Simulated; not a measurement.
Input:

Input:
```yaml
crystal:
  periodic: [false, false, false]
  atoms:
    - {symbol: H, position_ang: [-0.00479014, -0.00194034, -1.11011984]}
    - {symbol: C, position_ang: [-0.01693620, -0.00103438, -0.05117542]}
    - {symbol: C, position_ang: [-0.03063221, -0.00007010, 1.14066821]}
basis:
  gaussian:
    orbitals: def2-TZVP
hamiltonian:
  xc: b3lyp
  dispersion: d3bj
magnetization: {spin_polarized: true, initial_magnetization: 1}
relax: {f_tol: 0.002, max_steps: 150}
```

Task: What final total energy does it print?

Result: -76.64092 Eh (B3LYP-D3(BJ)/def2-TZVP). The basis has 68 functions.

It need not be the lowest isomer of its formula.
